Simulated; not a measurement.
System: C$_{2}$H$_{7}$O$_{2}$Si, charge 0, multiplicity 2. SMILES: C[Si](C)([O])O
Geometry: optimised at B3LYP-D3(BJ)/def2-TZVP.

Wanted: enthalpy of formation at 298 K, in kcal/mol. Conventions: no dispersion term unless named; UHF or UKS for open shells; six Cartesian d functions in 6-31G* and its kin unless marked 5d; spin-orbit terms left out; non-relativistic; frozen cores in correlated levels. CBS marks a two-point X^-3 extrapolation of the correlation energy; Hartree-Fock from the larger set. First-principles rows: single points at B3LYP-D3(BJ) geometries, with unscaled harmonic terms from B3LYP/6-31G* at its own minima, enthalpies of formation by atomisation with measured atoms.

| species | coefficient | E at B3LYP/6-31G*, Eh | E at wB97X-V/def2-TZVPD, Eh | H(298 K) - E, kcal/mol |
|---|---|---|---|---|
| C[Si](C)([O])O | +1 | -520.39652 | -520.39880 | 62.61 |
| C atom | -2 | -37.84628 | -37.84665 | - |
| H atom | -7 | -0.50027 | -0.50049 | - |
| O atom | -2 | -75.06062 | -75.06921 | - |
| Si atom | -1 | -289.37173 | -289.31750 | - |

The atoms take no thermal term, since their enthalpies of formation at 0 K are used: the result is the sum of coefficient times E, plus the molecule's thermal term, plus number times (enthalpy of formation minus H(298) - H(0)) over the atoms. Measured values of the atoms (G2/97 table in ASE), kcal/mol:

| atom | number | enthalpy of formation of the gas at 0 K | H(298) - H(0) of the element's standard state |
|---|---|---|---|
| C | 2 | 169.98 | 0.25 |
| H | 7 | 51.63 | 1.01 |
| O | 2 | 58.99 | 1.04 |
| Si | 1 | 106.60 | 0.76 |

Coupled cluster is a level with limits of its own, used here on species with T1 under 0.025 (0.045 for open shells) and stable references: CCSD(T)/CBS(cc-pV(T+d)Z,cc-pV(Q+d)Z). Value to compare with, CCSD(T)/CBS(cc-pV(T+d)Z,cc-pV(Q+d)Z): -117.8 kcal/mol. 1 Eh = 627.5095 kcal/mol.

### Question
Compute it at each level from the table, and compare with CCSD(T)/CBS(cc-pV(T+d)Z,cc-pV(Q+d)Z).

### Answer

- B3LYP/6-31G*: the sum of coefficient times E is -1.70910 Eh, or -1072.48 kcal/mol; the thermal terms add 62.61; the atoms' measured terms add 915.54. Result: -94.3 kcal/mol. Its difference against CCSD(T)/CBS(cc-pV(T+d)Z,cc-pV(Q+d)Z) is 23.5 kcal/mol.
- wB97X-V/def2-TZVPD: the sum of coefficient times E is -1.74615 Eh, or -1095.73 kcal/mol; the thermal terms add 62.61; the atoms' measured terms add 915.54. Result: -117.6 kcal/mol. Its difference against CCSD(T)/CBS(cc-pV(T+d)Z,cc-pV(Q+d)Z) is 0.2 kcal/mol.
